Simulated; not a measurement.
Cohesive energy of rock-salt ScN at several levels of theory

No measured value is used here.

```tsv
level (code)	value (eV/atom)	cell (Å³/atom)
LDA	7.66	10.85
PBE	6.60	11.48
r²SCAN	6.59	11.38
PBE0	6.32	11.30
```

The free Sc atom was started with a moment of 3 μB under LDA and of 1 μB (as in the real atom's doublet ground state) at the other levels, so part of LDA's difference from them may come from the atom's state. PBE0: the free atom's electronic state is in doubt. Each level is taken at its own relaxed cell. Cutoffs and k meshes differ between the levels. The program's density-functional and Hartree–Fock values are scalar-relativistic unless marked +SOC, with PAW data made under PBE.

The program is a first-principles code.
